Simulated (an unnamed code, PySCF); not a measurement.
Species: CClF2, net charge 0, doublet state. It need not be the lowest isomer of its formula. SMILES: F[C](F)Cl
Coordinates optimised at B3LYP-D3(BJ)/def2-TZVP (unnamed code):
```
C
F 1 1.3231
F 1 1.3231 2 110.37
Cl 1 1.7352 2 114.07 3 -129.96
```
Charge 0, spin multiplicity 2.


Quantity: enthalpy of formation at 298 K (from the atomisation energy, B3LYP-D3(BJ)/def2-TZVP harmonic zero-point and thermal terms from PySCF, and the atoms' enthalpies of formation in the G2/97 table; no spin-orbit terms, and no core term in the frozen-core levels), in eV. Correlated levels leave the core frozen unless marked. Open shells are spin-unrestricted. No spin-orbit coupling. Non-relativistic. The coupled-cluster limit lacks core correlation, which all-electron functionals hold. CBS marks a two-point X^-3 extrapolation of the correlation energy; Hartree-Fock from the larger set. The bracket is a focal-point correction in the basis named.

```csv
level,program,enthalpy of formation at 298 K (eV)
HF/aug-cc-pV(T+d)Z,unnamed code,2.03
HF/aug-cc-pV(Q+d)Z,unnamed code,2.01
```

Question: What does RI-MP2/CBS(cc-pV(T+d)Z,cc-pV(Q+d)Z)+[CCSD(T)-MP2]/cc-pV(T+d)Z (unnamed code) give?

Answer: -2.87 eV
